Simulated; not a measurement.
## Rock-salt NaCl: TA phonon frequency at L by level of theory

No measured value is used here.

```tsv
level (code)	value (cm⁻¹)	cell (Å³/atom)
LDA	129	20.39
PBE	___	23.10
PBEsol	115	21.97
r²SCAN	122	22.04
```

Problem. Some entries are withheld; supply them.

Solution. 
- PBE, value (cm⁻¹): 107

Each level is taken at its own relaxed cell. Cutoffs differ between the levels. The program's density-functional and Hartree–Fock values are scalar-relativistic unless marked +SOC, with PAW data made under PBE.
